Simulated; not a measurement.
```yaml
crystal:
  periodic: [false, false, false]
  atoms:
    - {symbol: C, position_ang: [0.107482, -0.366922, -1.354483]}
    - {symbol: C, position_ang: [0.185321, -0.202041, 0.165304]}
    - {symbol: O, position_ang: [1.591677, 0.486302, 0.193201]}
    - {symbol: O, position_ang: [0.062225, -1.447129, 0.842032]}
    - {symbol: C, position_ang: [-0.534746, 0.904624, 0.841199]}
    - {symbol: O, position_ang: [-1.270979, 0.882323, 1.778031]}
    - {symbol: H, position_ang: [0.713779, -0.911325, -1.843737]}
    - {symbol: H, position_ang: [0.012351, 0.663532, -1.807668]}
    - {symbol: H, position_ang: [-1.106052, -0.739772, -1.598924]}
    - {symbol: H, position_ang: [1.843265, 0.109840, 1.102347]}
    - {symbol: H, position_ang: [-0.252577, -1.021290, 1.680076]}
    - {symbol: H, position_ang: [-0.854745, 1.903251, 0.117162]}
basis:
  gaussian: {orbitals: def2-TZVPP}
total_charge: -1
magnetization: {spin_polarized: true, initial_magnetization: 1}
hamiltonian: {xc: {name: r2SCANh}}
relax: {f_tol: 0.0001, max_steps: 3}
```

```sh
$ dft run in.yaml --threads 4 --pin off --events-out ev --progress --plain --max-ram 10444MiB
```

Task: How does the program answer? (Estimate.)

Result: the program gave: The calculation stopped without meeting its thresholds.
```
Functional definition: r2SCANh
1347 factors; their error is unknown
mean field evaluation 1: about -9338.6065 eV, gradient 4.1e1 eV
mean field evaluation 2: about -9323.6254 eV, gradient 7.1e1 eV
mean field evaluation 4: about -9345.1587 eV, gradient 4.1e0 eV
mean field evaluation 8: about -9345.2283 eV, gradient 1.5e-1 eV
mean field evaluation 16: about -9345.2168 eV, gradient 3.1e-3 eV
mean field -9345.21681841 eV, -343.4303836610 hartree, gradient 7.7e-5 eV, S^2 0.756294; 0 other end points of the search recorded, 0 dependent functions left out
reference -9345.21683021 eV, -343.4303840948 hartree; 25, 24 occupied and 245, 246 virtual orbitals, 1347 factors
relax step   1: F+E_penalty+E_count = -9345.21681841 eV  Δ(F+E_penalty+E_count) = +0.000e0 eV  max|allowed force component| = 9.607e0 eV/Å  Δτ_max = 0.0000 Å  (40 SCF iters, accepted)
1347 factors; their error is unknown
mean field -9347.42309834 eV, -343.5114629531 hartree, gradient 2.6e-5 eV, S^2 0.756751; 0 other end points of the search recorded, 0 dependent functions left out
reference -9347.42310989 eV, -343.5114633777 hartree; 25, 24 occupied and 245, 246 virtual orbitals, 1347 factors
relax step   2: F+E_penalty+E_count = -9347.42309834 eV  Δ(F+E_penalty+E_count) = -2.206e0 eV  max|allowed force component| = 2.907e0 eV/Å  Δτ_max = 0.1952 Å  (43 SCF iters, accepted)
1347 factors; their error is unknown
mean field -9347.88845862 eV, -343.5285646278 hartree, gradient 1.7e-5 eV, S^2 0.756868; 0 other end points of the search recorded, 0 dependent functions left out
reference -9347.88847007 eV, -343.5285650486 hartree; 25, 24 occupied and 245, 246 virtual orbitals, 1347 factors
relax step   3: F+E_penalty+E_count = -9347.88845862 eV  Δ(F+E_penalty+E_count) = -4.654e-1 eV  max|allowed force component| = 9.739e-1 eV/Å  Δτ_max = 0.1999 Å  (43 SCF iters, accepted)
Error: geometry relaxation did not converge after 3 steps: max|allowed force component| = 9.74e-1 eV/Å (threshold 1.0e-4). Raise `relax.max_steps` over both its present limit and 3, loosen `relax.f_tol`, or start from a geometry closer to equilibrium. Where this run's directory can be resumed (`checkpoint.write`), a resume goes on for up to `relax.max_steps` more
```

The run that failed lasted 33 s of wall time on 4 threads of Arm Neoverse V2. The host was shared, and the program was a development build.
